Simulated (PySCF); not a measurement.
H₂S, charge +1, doublet, at a GFN2-xTB geometry (a state made from the parent by changing its charge; the spin is typed, not shown lowest). Base run: B3LYP/aug-cc-pVDZ (PySCF).

The PySCF input:
```python
from pyscf import gto, scf, dft

mol = gto.Mole()
mol.atom = '''
    S    -0.000362   -0.002134    0.103903
    H    -0.038472    1.008615   -0.811003
    H     0.044257   -0.974478   -0.851437
'''
mol.basis = 'aug-cc-pvdz'
mol.charge = 1
mol.spin = 1
mol.verbose = 3
mol.build()

mf = dft.UKS(mol)
mf.xc = 'b3lyp'
mf.kernel()
mf.analyze()
```

Variants of this job, named by their change:

```json
[
 {"change": "base", "ΔE vs base (kcal/mol)": "0.000", "<S^2>": "0.754", "SCF cycles": "9"},
 {"change": "charge = 0; multiplicity = 1", "ΔE vs base (kcal/mol)": "-240.6", "<S^2>": "0.000", "SCF cycles": "7"},
 {"change": "reference = restricted open-shell", "ΔE vs base (kcal/mol)": "0.94", "<S^2>": "0.750", "SCF cycles": "7"},
 {"change": "charge = 3; multiplicity = 2", "ΔE vs base (kcal/mol)": "?", "<S^2>": "?", "SCF cycles": "9"},
 {"change": "charge = 2; multiplicity = 3", "ΔE vs base (kcal/mol)": "?", "<S^2>": "?", "SCF cycles": "9"},
 {"change": "charge = 2; multiplicity = 1", "ΔE vs base (kcal/mol)": "496.1", "<S^2>": "0.000", "SCF cycles": "7"},
 {"change": "charge = 1; multiplicity = 6; reference = restricted open-shell", "ΔE vs base (kcal/mol)": "430.3", "<S^2>": "8.750", "SCF cycles": "9"},
 {"change": "charge = 1; multiplicity = 4", "ΔE vs base (kcal/mol)": "194.2", "<S^2>": "3.753", "SCF cycles": "9"},
 {"change": "charge = 1; multiplicity = 4; reference = restricted open-shell", "ΔE vs base (kcal/mol)": "?", "<S^2>": "3.750", "SCF cycles": "9"},
 {"change": "charge = 1; multiplicity = 6", "ΔE vs base (kcal/mol)": "429.8", "<S^2>": "8.751", "SCF cycles": "9"},
 {"change": "charge = 3; multiplicity = 2; reference = restricted open-shell", "ΔE vs base (kcal/mol)": "1255.8", "<S^2>": "0.750", "SCF cycles": "8"}
]
```

**Question.** Some entries are withheld; supply them.

**Answer.** 
- charge = 3; multiplicity = 2, ΔE vs base (kcal/mol): 1255.1
- charge = 3; multiplicity = 2, <S^2>: 0.752
- charge = 2; multiplicity = 3, ΔE vs base (kcal/mol): 515.7
- charge = 2; multiplicity = 3, <S^2>: 2.002
- charge = 1; multiplicity = 4; reference = restricted open-shell, ΔE vs base (kcal/mol): 195.2

Open shells are given as the SCF converged; they aren't shown to be the lowest states, and a large step between rows can be another state.

All states are at the same geometry, so the differences are vertical. Another spin state of an ion may lie lower. Anions depend strongly on diffuse functions, and one that lies above the neutral species isn't bound at this level. A row whose <S^2> is well above S(S+1) is a mixture of spin states.
